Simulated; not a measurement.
## A basis-limit estimate, worked out

The pair of CH$_{3}$F (SMILES CF, atoms 1–5) and CH$_{3}$F (SMILES CF, atoms 6–10), both closed shells, in one local arrangement (a lower one may exist), relaxed at PBE0-D4/def2-TZVP:

```json
{"atom": "C1", "x (Å)": "-0.0252", "y (Å)": "0.1408", "z (Å)": "-1.9640"}
{"atom": "F2", "x (Å)": "-0.0743", "y (Å)": "-0.0873", "z (Å)": "-3.3232"}
{"atom": "H3", "x (Å)": "0.7918", "y (Å)": "0.8300", "z (Å)": "-1.7438"}
{"atom": "H4", "x (Å)": "0.1435", "y (Å)": "-0.8076", "z (Å)": "-1.4497"}
{"atom": "H5", "x (Å)": "-0.9715", "y (Å)": "0.5752", "z (Å)": "-1.6374"}
{"atom": "C6", "x (Å)": "0.0278", "y (Å)": "-0.1715", "z (Å)": "2.0711"}
{"atom": "F7", "x (Å)": "0.0162", "y (Å)": "0.7292", "z (Å)": "1.0268"}
{"atom": "H8", "x (Å)": "1.0190", "y (Å)": "-0.6248", "z (Å)": "2.1381"}
{"atom": "H9", "x (Å)": "-0.7235", "y (Å)": "-0.9418", "z (Å)": "1.8845"}
{"atom": "H10", "x (Å)": "-0.2036", "y (Å)": "0.3578", "z (Å)": "2.9976"}
```

Both fragments are computed in the basis of the whole pair.

Computed with an electronic-structure code (basis: def2-TZVPPD and def2-QZVPPD); correlated methods freeze the cores.

Energies in eV:

| quantity | pair | first fragment | second fragment |
| --- | --- | --- | --- |
| Hartree–Fock, triple zeta (X = 3) | -7570.40161 | -3785.18761 | -3785.18811 |
| Hartree–Fock, quadruple zeta (X = 4) | -7570.72186 | -3785.34776 | -3785.34812 |
| MP2 correlation, X = 3 | -23.71538 | -11.84291 | -11.84371 |
| MP2 correlation, X = 4 | -25.55853 | -12.76309 | -12.76391 |
| CCSD(T) correlation, X = 3 | -25.35207 | -12.65914 | -12.66031 |

(1) Work out the interaction energy at the basis limit: extrapolate Hartree–Fock as E(X) = E∞ + A exp(−7.88 √X) and the MP2 correlation as E(X) = E∞ + B X^−2.97 (the exponents that Neese and Valeev fitted for def2-TZVPP and QZVPP, reused here for the diffuse sets), then add CCSD(T) − MP2 in triple zeta.

No T1 diagnostic of these runs exceeds 0.011.

## Answers

(1) Each step is linear, so take the differences first (pair − first fragment − second fragment): Hartree–Fock -0.02589 (X = 3) and -0.02598 (X = 4); MP2 correlation -0.02876 and -0.03153; CCSD(T) correlation -0.03262.
Two points give E∞ = E(4) + w [E(4) − E(3)], with w = 1/(exp(7.88 (2 − √3)) − 1) = 0.1377 for Hartree–Fock and w = 1/((4/3)^2.97 − 1) = 0.7407 for the correlation.
Hartree–Fock: -0.02598 + 0.1377 × (-0.00009) = -0.0260 eV.
MP2 correlation: -0.03153 + 0.7407 × (-0.00277) = -0.0336 eV.
CCSD(T) − MP2: -0.03262 − (-0.02876) = -0.0039 eV.
Sum: -0.0260 + (-0.0336) + (-0.0039) = -0.0635 eV, or -1.46 kcal/mol. Plain CCSD(T) in triple zeta gives -0.0585 eV, so the larger basis shifts the result by -0.0050 eV.

For scale, one of the runs: CCSD(T)/def2-TZVPPD, 256 basis functions, launched by `dft run in.yaml --threads 4 --pin off --events-out ev --progress --plain --max-ram 9574MiB`. Time: 35 s of wall clock on 4 CPU threads of an Intel Xeon 6975P-C; the host was shared. Peak host memory: 6.8 GiB.
